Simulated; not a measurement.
A nudged elastic band was laid between two geometries of AlClH₂ (4 atoms, charge 0, multiplicity 1).

Method: RKS PBE0-D4/def2-SVP.

- movable images: 7
- climbing image: yes
- spring: 5.0 eV/Å²
- optimiser: quadratic models (default)
- start path: through a guess of the saddle point
- force threshold: 0.05 eV/Å
- iteration limit: 60
- end points: relaxed

Image 0:

```xyz
4
Properties=species:S:1:pos:R:3
Al 0.460 0.000 0.121
Cl 0.819 0.000 2.196
H 1.715 0.000 -0.837
H -1.046 0.000 -0.356
```

Image 8:

```xyz
4
Properties=species:S:1:pos:R:3
Al -0.422 0.000 -1.024
Cl 1.369 0.000 1.259
H 2.500 0.000 0.640
H -1.500 0.000 0.249
```

**Question.** What changes between the two ends?

**Answer.** Bonds broken: Al1–Cl2, Al1–H3. Bonds formed: Cl2–H3. AlClH2 becomes AlH + ClH.

**Question.** What energy profile does the band end with?

**Answer.** The run converged. The highest image is number 4 of 0 to 8, 70.7 kcal/mol above the first end and 7.2 kcal/mol above the last; the last end lies 63.5 kcal/mol above the first. Neighbouring images differ by up to 1.3 eV, so the band resolves the path poorly. A vibrational analysis at the climbing image gives one clearly imaginary mode, 817i cm⁻¹: a first-order saddle point. The orbitals stay closed-shell, which can raise the energy where a bond breaks towards radicals; this wasn't checked here.

```
image  path coordinate (Å)  energy (kcal/mol)  Al1–Cl2 (Å)  Al1–H3 (Å)  Cl2–H3 (Å)
    0                 0.00                0.0         2.11        1.58        3.16
    1                 0.39                6.1         2.10        1.57        2.76
    2                 0.79               26.2         2.16        1.55        2.33
    3                 1.18               56.4         2.33        1.59        1.93
    4                 1.57               70.7         2.56        1.76        1.56
    5                 1.92               66.8         2.86        2.13        1.35
    6                 2.28               65.2         3.02        2.60        1.30
    7                 2.63               64.2         2.97        3.01        1.29
    8                 2.98               63.5         2.90        3.36        1.29
```

**Question.** What is the geometry of the highest image?

**Answer.** 
```xyz
4
Properties=species:S:1:pos:R:3
Al 0.252 0.000 -0.613
Cl 1.251 0.000 1.744
H 1.770 0.000 0.269
H -1.325 0.000 -0.277
```

The band took 10 iterations and roughly 50 core-seconds.

Time of the run: 54 s on 1 thread of Arm Neoverse V2, on a shared host, peak memory 0.094 GiB.
